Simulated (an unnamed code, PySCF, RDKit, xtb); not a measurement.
**Solving CHO2, step by step**

Only the formula CHO2 is given (odd number of electrons). Aim: find the structure of lowest free energy at 298.15 K, then its properties.

The funnel: GFN2-xTB relaxations, single points with a density functional, relaxations at B3LYP-D4/def2-TZVP, harmonic vibrations, and a last energy at a higher level. All values are calculated.

3 further runs of the same task are left out: 3 set aside as unsound or not needed.

## Step 1: Candidates

A program enumerates the bonding patterns with one Lewis structure each (two rings at most, one unusual centre or charged pair), with their diastereomers. O–O, O–halogen and N–halogen bonds and N–N–N chains are not drawn. That gives 2 candidates.

```
label  SMILES     spin
 c067  O=[C]O  doublet
 c510  [O]C=O  doublet
```

Candidates are built by distance geometry, with a force field where one applies, in up to four conformers (letters a to d). 9 starts with atoms placed at random are added, to find patterns that the rules miss.

## Step 2: First filter: tight binding

All 11 starts are relaxed the same way. One of them, c460 (atoms placed at random), in full:

start.xyz

```xyz
4
c460
C      0.829240    -1.113220    -1.146330
O      0.738680    -0.020240     0.496760
O      0.617680     0.862020     1.328420
H      1.324030     0.700470     0.555730
```

The run is started by

```
$ xtb start.xyz --gfn 2 --opt --uhf 1
```

What it wrote, shortened:

```text
* xtb version 6.7.1
[...]
          :  # basis functions                  13          :
[...]
          :  # electrons                        17          :
[...]
          :  Hamiltonian                  GFN2-xTB          :
[...]
          :  net charge                          0          :
          :  unpaired electrons                  1          :
[...]
   *** convergence criteria satisfied after 34 iterations ***
[...]
   *** GEOMETRY OPTIMIZATION CONVERGED AFTER 33 ITERATIONS ***
[...]
   *** convergence criteria satisfied after 3 iterations ***
[...]
         ::                     SUMMARY                     ::
         :::::::::::::::::::::::::::::::::::::::::::::::::::::
         :: total energy             -10.560752436988 Eh    ::
         :: gradient norm              0.000634434111 Eh/a0 ::
         :: HOMO-LUMO gap              3.632849806687 eV    ::
         ::.................................................::
         :: SCC energy               -10.647575037071 Eh    ::
         :: -> isotropic ES            0.023087599909 Eh    ::
         :: -> anisotropic ES         -0.003014913633 Eh    ::
         :: -> anisotropic XC          0.000312028067 Eh    ::
         :: -> dispersion             -0.000905527014 Eh    ::
         :: repulsion energy           0.086822600082 Eh    ::
         :: add. restraining           0.000000000000 Eh    ::
         :: total charge               0.000000000000 e     ::
         :::::::::::::::::::::::::::::::::::::::::::::::::::::
[...]
         9        1.0000           -0.4337979             -11.8042 (HOMO)
        10                         -0.3002932              -8.1714 (LUMO)
[...]
     #   Z          covCN         q      C6AA      α(0)
     1   6 C        0.856     0.079    32.808     9.558
     2   8 O        0.916     0.056    14.374     5.084
     3   8 O        0.866    -0.438    22.447     6.352
     4   1 H        0.805     0.303     0.713     1.326
[...]
     #   Z sym  total        # sym  WBO       # sym  WBO       # sym  WBO
 ---------------------------------------------------------------------------
     1   6 C    2.757 --     2 O    2.526     3 O    0.230
     2   8 O    2.766 --     1 C    2.526     3 O    0.240
     3   8 O    1.377 --     4 H    0.906     2 O    0.240     1 C    0.230
     4   1 H    0.908 --     3 O    0.906
 ---------------------------------------------------------------------------
[...]
molecular dipole:
                 x           y           z       tot (Debye)
 q only:        0.529      -0.305      -0.200
   full:        0.812       0.005       0.104       2.080
molecular quadrupole (traceless):
[...]
          | TOTAL ENERGY              -10.560752436988 Eh   |
          | GRADIENT NORM               0.000634434111 Eh/α |
          | HOMO-LUMO GAP               3.632849806687 eV   |
           -------------------------------------------------
[...]
```

## Step 3: What the search left

11 of the 11 relaxations converged; 7 ended on a minimum already found. 4 distinct structures remain:

| label | start | SMILES after | spin | energy (kcal/mol) | note |
| --- | --- | --- | --- | --- | --- |
| c872 | random and drawn | [O][CH][O] ‡ | doublet | 0.0 |  |
| c855 | random and drawn | O=[C]O | doublet | 2.9 |  |
| c293 | random | O=[C]O | doublet | 6.3 |  |
| c460 | random | [C][O].[OH] ‡ | doublet | 86.9 | fell apart |

‡ marks the bonded skeleton alone, with all bonds drawn single: no Lewis structure was assigned that passes a check against the bond lengths.

GFN2-xTB has no spin polarisation, so it can't rank spin states and is rough for open shells.

## Step 4: Screening with a density functional

A choice of the minima (the low ones first, few conformers of a pattern, up to a cap) and the lowest that fell apart get a single point at r2SCAN-D4/def2-SVP on the tight-binding geometry, and one at HF/STO-3G for comparison. The first, c872:

input.yaml

```yaml
crystal:
  periodic: [false, false, false]
  atoms:
    - {symbol: C, position_ang: [-0.283524, 0.405009, -0.207504]}
    - {symbol: O, position_ang: [0.198281, -0.640377, 0.126129]}
    - {symbol: O, position_ang: [-0.108348, 1.585365, -0.318925]}
    - {symbol: H, position_ang: [-1.408929, 0.173803, -0.588300]}
basis:
  gaussian:
    orbitals: def2-SVP
magnetization:
  spin_polarized: true
  initial_magnetization: 1
hamiltonian:
  xc: {name: r2SCAN}
  dispersion: d4
scf:
  lower_state_search: off
```

The run is started by

```
$ dft run input.yaml --threads 2 --pin off --max-ram 4350MiB --events-out events.jsonl --progress --plain --runs-dir runs
```

What it wrote, shortened:

```text
Warning: RAYON_NUM_THREADS=2 ignored (pool sized by the plan → 2); use --threads N
Functional definition: r2SCAN
  name "r2SCAN"
[...]
502 factors; their error is unknown
[...]
mean field -5138.79335393 eV, -188.8471725576 hartree, gradient 4.2e-6 eV, S^2 0.756943; 0 other end points of the search recorded, 0 dependent functions left out
reference -5138.79335907 eV, -188.8471727465 hartree; 12, 11 occupied and 35, 36 virtual orbitals, 502 factors
Total energy: -5138.80149020 eV, -188.8474715602 hartree
Checks for a lower state left out: stability, starts, cluster_reference, orbital_swaps, neighbouring_geometries, increment
```

It took 2 s on 2 threads of AMD EPYC (Zen 3), shared host.

Relative energies in kcal/mol, each column from its lowest structure that stays in one piece:

| label | SMILES | spin | GFN2-xTB | HF/STO-3G | r2SCAN-D4/def2-SVP |
| --- | --- | --- | --- | --- | --- |
| c293 | O=[C]O | doublet | 6.3 | 0.0 | 0.0 |
| c855 | O=[C]O | doublet | 2.9 | 5.8 | 2.2 |
| c872 | [O][CH][O] ‡ | doublet | 0.0 | 23.8 | 8.8 |
| c460 | [C][O].[OH] ‡ | doublet | 86.9 | 16.3 | 55.6 |

‡ marks the bonded skeleton alone, with all bonds drawn single: no Lewis structure was assigned that passes a check against the bond lengths.

## Step 5: Relaxing the best candidates

3 candidates are relaxed at B3LYP-D4/def2-TZVP (chosen among the lowest in one piece). The first, c293:

input.yaml

```yaml
crystal:
  periodic: [false, false, false]
  atoms:
    - {symbol: C, position_ang: [-0.073935, 0.134990, 0.417458]}
    - {symbol: O, position_ang: [-0.368601, -0.877408, 0.968696]}
    - {symbol: O, position_ang: [-0.793784, 0.898776, -0.387772]}
    - {symbol: H, position_ang: [-0.300989, 1.673942, -0.694611]}
basis:
  gaussian: {orbitals: def2-TZVP}
magnetization: {spin_polarized: true, initial_magnetization: 1}
hamiltonian: {xc: {name: B3LYP}, dispersion: d4}
relax: {f_tol: 0.003}
```

The run is started by

```
$ dft run input.yaml --threads 2 --pin off --max-ram 4350MiB --events-out events.jsonl --progress --plain --runs-dir runs
```

What it wrote, shortened:

```text
Warning: RAYON_NUM_THREADS=2 ignored (pool sized by the plan → 2); use --threads N
[...]
Functional definition: B3LYP
  name "B3LYP"
[...]
526 factors; their error is unknown
[...]
mean field -5147.91548128 eV, -189.1824045544 hartree, gradient 7.0e-5 eV, S^2 0.753283; 0 other end points of the search recorded, 0 dependent functions left out
[...]
reference -5147.91565597 eV, -189.1824109745 hartree; 12, 11 occupied and 87, 88 virtual orbitals, 526 factors
relax step   1: F+E_penalty+E_count = -5147.97117626 eV  Δ(F+E_penalty+E_count) = +0.000e0 eV  max|allowed force component| = 9.765e-1 eV/Å  Δτ_max = 0.0000 Å  (31 SCF iters, accepted)
[...]
relax step   5: F+E_penalty+E_count = -5147.99872893 eV  Δ(F+E_penalty+E_count) = -1.259e-5 eV  max|allowed force component| = 9.346e-3 eV/Å  Δτ_max = 0.0009 Å  (37 SCF iters, accepted)
[...]
relax step   6: F+E_penalty+E_count = -5147.99872984 eV  Δ(F+E_penalty+E_count) = -9.065e-7 eV  max|allowed force component| = 7.367e-4 eV/Å  Δτ_max = 0.0001 Å  (37 SCF iters, accepted)
526 factors; their error is unknown
[...]
mean field -5147.94289587 eV, -189.1834120222 hartree, gradient 2.2e-5 eV, S^2 0.753330; 1 other end points of the search recorded, 0 dependent functions left out
[...]
reference -5147.94307044 eV, -189.1834184374 hartree; 12, 11 occupied and 87, 88 virtual orbitals, 526 factors
Total energy: -5147.99890440 eV, -189.1854702979 hartree
Atom 0 at    -0.058424     0.140399     0.421810 Å, force     0.000001     0.000114    -0.000063 eV/Å
Atom 1 at    -0.373359    -0.860179     0.954144 Å, force    -0.000064     0.000097    -0.000100 eV/Å
Atom 2 at    -0.812328     0.893646    -0.391231 Å, force    -0.000318    -0.000737     0.000363 eV/Å
Atom 3 at    -0.293198     1.656434    -0.680951 Å, force     0.000380     0.000526    -0.000200 eV/Å
Dipole moment:     0.152264     0.540490    -0.294980 e Å
```

It took 33 s on 2 threads of AMD EPYC (Zen 3), shared host.

Energy change by step (eV): 0.0000, -0.0198, -0.0274, -0.0275, -0.0276, -0.0276.

After the run. Bond lengths: C1–O2 1.176 Å, C1–O3 1.340 Å, O3–H4 0.967 Å. Angles: O2–C1–O3 127.0°, C1–O3–H4 108.8°.

## Step 6: The relaxed candidates

```csv
label,spin,r2SCAN-D4/def2-SVP (kcal/mol),"B3LYP-D4/def2-TZVP, relaxed (kcal/mol)",time
c293,doublet,0.0,0.0,33 s
c855,doublet,2.2,1.8,34 s
c872,doublet,8.8,11.5,33 s
```

c293: Bond lengths: C1–O2 1.176 Å, C1–O3 1.340 Å, O3–H4 0.967 Å. Angles: O2–C1–O3 127.0°, C1–O3–H4 108.8°.

c855: Bond lengths: C1–O2 1.181 Å, C1–O3 1.324 Å, O3–H4 0.979 Å. Angles: O2–C1–O3 130.8°, C1–O3–H4 109.8°.

c872: Bond lengths: C1–O2 1.221 Å, C1–O3 1.221 Å, C1–H4 1.164 Å. Angles: O2–C1–O3 144.7°, O2–C1–H4 107.6°, O3–C1–H4 107.6°.

## Step 7: Are they minima? Harmonic frequencies

The lowest few in one piece go on as finalists. Harmonic vibrations at B3LYP-D4/def2-TZVP test each finalist and give the zero-point energy and the thermal terms. The first, c293:

input.yaml

```yaml
crystal:
  periodic: [false, false, false]
  atoms:
    - {symbol: C, position_ang: [-0.058424, 0.140399, 0.421810]}
    - {symbol: O, position_ang: [-0.373359, -0.860179, 0.954144]}
    - {symbol: O, position_ang: [-0.812328, 0.893646, -0.391231]}
    - {symbol: H, position_ang: [-0.293198, 1.656434, -0.680951]}
basis:
  gaussian: {orbitals: def2-TZVP}
magnetization: {spin_polarized: true, initial_magnetization: 1}
hamiltonian: {xc: {name: B3LYP}, dispersion: d4}
scf: {lower_state_search: off}
phonons: {}
```

The run is started by

```
$ dft run input.yaml --threads 2 --pin off --max-ram 4350MiB --events-out events.jsonl --progress --plain --runs-dir runs
```

What it wrote, shortened:

```text
Warning: RAYON_NUM_THREADS=2 ignored (pool sized by the plan → 2); use --threads N
[... 2 set-up lines as earlier in the session ...]
[...]
526 factors; their error is unknown
[...]
mean field -5147.94289616 eV, -189.1834120329 hartree, gradient 3.5e-6 eV, S^2 0.753330; 0 other end points of the search recorded, 0 dependent functions left out
[...]
reference -5147.94307079 eV, -189.1834184504 hartree; 12, 11 occupied and 87, 88 virtual orbitals, 526 factors
[...]
526 factors; their error is unknown
mean field -5147.94259956 eV, -189.1834011331 hartree, gradient 2.3e-6 eV, S^2 0.753335; 0 other end points of the search recorded, 0 dependent functions left out
[...]
reference -5147.94277416 eV, -189.1834075495 hartree; 12, 11 occupied and 87, 88 virtual orbitals, 526 factors
[...]
526 factors; their error is unknown
[...]
526 factors; their error is unknown
mean field -5147.94286643 eV, -189.1834109403 hartree, gradient 2.2e-6 eV, S^2 0.753329; 0 other end points of the search recorded, 0 dependent functions left out
[...]
reference -5147.94304103 eV, -189.1834173566 hartree; 12, 11 occupied and 87, 88 virtual orbitals, 526 factors
Total energy: -5147.99890476 eV, -189.1854703108 hartree
Atom 0 at    -0.058424     0.140399     0.421810 Å, force    -0.000006     0.000050    -0.000036 eV/Å
Atom 1 at    -0.373359    -0.860179     0.954144 Å, force    -0.000050     0.000155    -0.000123 eV/Å
Atom 2 at    -0.812328     0.893646    -0.391231 Å, force    -0.000323    -0.000732     0.000351 eV/Å
Atom 3 at    -0.293198     1.656434    -0.680951 Å, force     0.000378     0.000527    -0.000192 eV/Å
Dipole moment:     0.152264     0.540491    -0.294982 e Å
Vibrations: 545.82 622.00 1083.64 1236.92 1901.36 3773.33 cm⁻¹, zero-point energy 0.568037 eV
Checks for a lower state left out: stability, starts, cluster_reference, orbital_swaps, neighbouring_geometries, increment
```

Wall time 45 s (2 threads of AMD EPYC (Zen 3), shared host).

## Step 8: Zero-point energy and free-energy terms

At 298.15 K and 1 atm, ideal gas, rigid rotor and harmonic oscillator:

| label | SMILES | spin | point group | lowest mode (cm⁻¹) | zero-point (kcal/mol) | G − E (kcal/mol) |
| --- | --- | --- | --- | --- | --- | --- |
| c293 | O=[C]O | doublet | Cs | 546 | 13.1 | -2.2 |
| c855 | O=[C]O | doublet | Cs | 594 | 12.8 | -2.5 |
| c872 | [O]C=O | doublet | C2v | 208 | 9.9 | -5.2 |

## Step 9: Energies at the top level

Single points at CCSD(T)/def2-TZVPP on the refined geometries decide the order.

c293, CCSD(T)/def2-TZVPP:

Edit input.yaml of step 7 so:

```diff
@@ -8,6 +8,5 @@
 basis:
-  gaussian: {orbitals: def2-TZVP}
+  gaussian: {orbitals: def2-TZVPP}
+scf: {omitted_lower_state_checks: [cluster_reference]}
+correlation: {method: ccsd_t, frozen_orbitals: {H: 0, O: 1, C: 1}}
 magnetization: {spin_polarized: true, initial_magnetization: 1}
-hamiltonian: {xc: {name: B3LYP}, dispersion: d4}
-scf: {lower_state_search: off}
-phonons: {}
```

The run is started by

```
$ dft run input.yaml --threads 2 --pin off --max-ram 4350MiB --events-out events.jsonl --progress --plain --runs-dir runs
```

What it wrote, shortened:

```text
Warning: RAYON_NUM_THREADS=2 ignored (pool sized by the plan → 2); use --threads N
Functional definition: HF
  name "HF"
[...]
693 factors; integrals over basis functions are off by at most 1.0e-3 eV
[...]
mean field -5121.60402708 eV, -188.2154764473 hartree, gradient 1.4e-6 eV, S^2 0.764838; 0 other end points of the search recorded, 0 dependent functions left out
3 core orbitals not correlated: weight in the atoms' cores, before any rotation towards them, 1.000 or more for the frozen orbitals, at most 0.000 for the correlated occupied ones
reference -5121.60402708 eV, -188.2154764473 hartree; 9, 8 occupied and 95, 96 virtual orbitals, 693 factors
second order -16.27525700 eV of doubles, -0.00000000 eV of singles
cycle   1  -15.80006959 eV  change    4.8e-1 eV  update   1.1e-1
[...]
cycle  12  -16.37345308 eV  change   -5.7e-6 eV  update   1.1e-5
perturbative correction -0.71536555 eV, -0.0262891992 hartree
Total energy: -5138.69284571 eV, -188.8434789487 hartree
Checks for a lower state left out: cluster_reference
```

Wall time 26 s (2 threads of AMD EPYC (Zen 3), shared host); peak memory 0.64 GiB.

## Step 10: c855 at CCSD(T)/def2-TZVPP

input.yaml

```yaml
crystal:
  periodic: [false, false, false]
  atoms:
    - {symbol: C, position_ang: [1.034965, 0.012544, 0.220398]}
    - {symbol: O, position_ang: [0.464891, 0.885544, 0.776028]}
    - {symbol: O, position_ang: [0.587536, -1.120782, -0.296553]}
    - {symbol: H, position_ang: [-0.380503, -1.185746, -0.164002]}
basis:
  gaussian:
    orbitals: def2-TZVPP
magnetization:
  spin_polarized: true
  initial_magnetization: 1
correlation:
  method: ccsd_t
  frozen_orbitals: {H: 0, O: 1, C: 1}
scf:
  omitted_lower_state_checks: [cluster_reference]
```

The run is started by

```
$ dft run input.yaml --threads 2 --pin off --max-ram 4350MiB --events-out events.jsonl --progress --plain --runs-dir runs
```

What it wrote, shortened:

```text
Warning: RAYON_NUM_THREADS=2 ignored (pool sized by the plan → 2); use --threads N
[... 2 set-up lines as earlier in the session ...]
[...]
692 factors; integrals over basis functions are off by at most 1.1e-3 eV
[...]
mean field -5121.58180380 eV, -188.2146597569 hartree, gradient 1.6e-6 eV, S^2 0.763084; 0 other end points of the search recorded, 0 dependent functions left out
3 core orbitals not correlated: weight in the atoms' cores, before any rotation towards them, 1.000 or more for the frozen orbitals, at most 0.000 for the correlated occupied ones
reference -5121.58180380 eV, -188.2146597569 hartree; 9, 8 occupied and 95, 96 virtual orbitals, 692 factors
second order -16.20915377 eV of doubles, -0.00000000 eV of singles
cycle   1  -15.74882341 eV  change    4.6e-1 eV  update   1.1e-1
[...]
cycle  12  -16.32049253 eV  change    7.0e-6 eV  update   9.3e-6
perturbative correction -0.70917222 eV, -0.0260615984 hartree
Total energy: -5138.61146855 eV, -188.8404883932 hartree
Checks for a lower state left out: cluster_reference
```

Wall time 29 s (2 threads of AMD EPYC (Zen 3), shared host); peak memory 0.64 GiB.

## Step 11: Putting it together

Energies in kcal/mol from c293; G adds the thermal terms to the CCSD(T)/def2-TZVPP energy. The columns left of the relaxed level are at the tight-binding geometries.

| label | SMILES | spin | GFN2-xTB | HF/STO-3G | r2SCAN-D4/def2-SVP | B3LYP-D4/def2-TZVP | HF/def2-TZVPP | MP2/def2-TZVPP | CCSD(T)/def2-TZVPP | G | share at equilibrium | T1 |
| --- | --- | --- | --- | --- | --- | --- | --- | --- | --- | --- | --- | --- |
| c293 | O=[C]O | doublet | 0.0 | 0.0 | 0.0 | 0.0 | 0.0 | 0.0 | 0.0 | 0.0 | 93.5 % | 0.021 |
| c855 | O=[C]O | doublet | -3.5 | 5.8 | 2.2 | 1.8 | 0.5 | 2.0 | 1.9 | 1.6 | 6.5 % | 0.022 |
| c872 | [O]C=O | doublet | -6.3 | 23.8 | 8.8 | 11.5 | 20.2 | 32.7 | 18.3 | 15.3 | < 0.1 % | 0.084 |

Lowest found: c293, `O=[C]O`, a doublet of point group Cs. Bond lengths: C1–O2 1.176 Å, C1–O3 1.340 Å, O3–H4 0.967 Å. Angles: O2–C1–O3 127.0°, C1–O3–H4 108.8°.

```xyz
4

C    -0.0584    0.1404    0.4218
O    -0.3734   -0.8602    0.9541
O    -0.8123    0.8936   -0.3912
H    -0.2932    1.6564   -0.6810
```

## Step 12: Density, orbitals and dipole (PBE0/def2-TZVPD)

input.yaml

```yaml
crystal:
  periodic: [false, false, false]
  atoms:
    - symbol: C
      position_ang: [-0.058424, 0.140399, 0.421810]
    - symbol: O
      position_ang: [-0.373359, -0.860179, 0.954144]
    - symbol: O
      position_ang: [-0.812328, 0.893646, -0.391231]
    - symbol: H
      position_ang: [-0.293198, 1.656434, -0.680951]
basis:
  gaussian: {orbitals: def2-TZVPD}
hamiltonian: {xc: pbe0}
total_charge: 0
output: {forces: true, orbitals: {seedname: orbitals}}
magnetization: {spin_polarized: true, initial_magnetization: 1}
```

The run is started by

```
$ dft run input.yaml --threads 2 --pin off --max-ram 4350MiB --events-out events.jsonl --progress --plain --runs-dir runs
```

What it wrote, shortened:

```text
Warning: RAYON_NUM_THREADS=2 ignored (pool sized by the plan → 2); use --threads N
Functional definition: PBE0
  name "PBE0"
[...]
593 factors; their error is unknown
[...]
mean field -5142.39466258 eV, -188.9795182095 hartree, gradient 5.5e-5 eV, S^2 0.754007; 0 other end points of the search recorded, 0 dependent functions left out
[...]
reference -5142.39470076 eV, -188.9795196127 hartree; 12, 11 occupied and 114, 115 virtual orbitals, 593 factors
Total energy: -5142.39470076 eV, -188.9795196127 hartree
Atom 0 at    -0.058424     0.140399     0.421810 Å, force    -0.329912    -0.056167    -0.100022 eV/Å
Atom 1 at    -0.373359    -0.860179     0.954144 Å, force     0.109265     0.286411    -0.144423 eV/Å
Atom 2 at    -0.812328     0.893646    -0.391231 Å, force     0.261633    -0.118959     0.187718 eV/Å
Atom 3 at    -0.293198     1.656434    -0.680951 Å, force    -0.040986    -0.111285     0.056727 eV/Å
Dipole moment:     0.148434     0.534584    -0.292659 e Å
```

Wall time 6.6 s (2 threads of AMD EPYC (Zen 3), shared host).

[end of part 1 of 2]
